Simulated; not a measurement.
```yaml
crystal:
  periodic: [false, false, false]
  atoms:
    - {symbol: C, position_ang: [0.029431, 1.004985, -0.021506]}
    - {symbol: N, position_ang: [-0.219432, -0.399892, -0.104100]}
    - {symbol: C, position_ang: [-0.222066, -1.393689, 0.175475]}
    - {symbol: S, position_ang: [-0.298516, -3.098772, 0.292997]}
    - {symbol: H, position_ang: [0.904733, 1.202475, 0.656015]}
    - {symbol: H, position_ang: [-0.565054, 1.655068, 0.422562]}
    - {symbol: H, position_ang: [0.368508, 1.305555, -0.949007]}
basis:
  gaussian: {orbitals: def2-SVP, final_grid: {core_spheres: 8, valence_spheres: 7, degree: 23}}
hamiltonian: {xc: {name: wPBEh}}
accuracy: high
relax: {f_tol: 0.001, max_steps: 2}
output: {forces: true}
```

```sh
$ dft run in.yaml --threads 2 --pin off --events-out ev --progress --plain --max-ram 22528MiB --backend cpu
```

Shortened log:

```
Functional definition: wPBEh
1706 factors; integrals over basis functions are off by at most 2.3e-9 eV
91 factors; integrals over basis functions are off by at most 7.5e-10 eV
mean field evaluation 1: about -14427.4208 eV, gradient 4.4e1 eV
mean field evaluation 2: about -14423.4780 eV, gradient 5.7e1 eV
mean field evaluation 4: about -14431.6562 eV, gradient 2.1e0 eV
mean field evaluation 8: about -14431.8248 eV, gradient 1.5e-1 eV
mean field evaluation 16: about -14431.8248 eV, gradient 2.1e-5 eV
mean field -14431.82484527 eV, -530.3597808215 hartree, gradient 7.0e-8 eV, S^2 0.000000; 0 other end points of the search recorded, 0 dependent functions left out
reference -14431.82484764 eV, -530.3597809087 hartree; 19, 19 occupied and 56, 56 virtual orbitals, 1706 factors
relax step   1: F+E_penalty+E_count = -14431.82484527 eV  Δ(F+E_penalty+E_count) = +0.000e0 eV  max|allowed force component| = 2.950e1 eV/Å  Δτ_max = 0.0000 Å  (30 SCF iters, accepted)
1706 factors; integrals over basis functions are off by at most 3.2e-9 eV
91 factors; integrals over basis functions are off by at most 7.8e-10 eV
mean field -14434.32481622 eV, -530.4516530593 hartree, gradient 2.3e-8 eV, S^2 0.000000; 0 other end points of the search recorded, 0 dependent functions left out
reference -14434.32481864 eV, -530.4516531483 hartree; 19, 19 occupied and 56, 56 virtual orbitals, 1706 factors
relax step   2: F+E_penalty+E_count = -14434.32481622 eV  Δ(F+E_penalty+E_count) = -2.500e0 eV  max|allowed force component| = 2.797e0 eV/Å  Δτ_max = 0.1210 Å  (53 SCF iters, accepted)
Error: geometry relaxation did not converge after 2 steps: max|allowed force component| = 2.80e0 eV/Å (threshold 1.0e-3). Raise `relax.max_steps` over both its present limit and 2, loosen `relax.f_tol`, or start from a geometry closer to equilibrium. Where this run's directory can be resumed (`checkpoint.write`), a resume goes on for up to `relax.max_steps` more
```

**Question.** What is wrong with this run?

**Answer.** The relaxation is allowed too few steps for its threshold. The calculation stopped without meeting its thresholds.

The run that failed lasted 6 s of wall time on 2 threads of AMD EPYC 7R13. The host was shared with other jobs. The program was a development build.
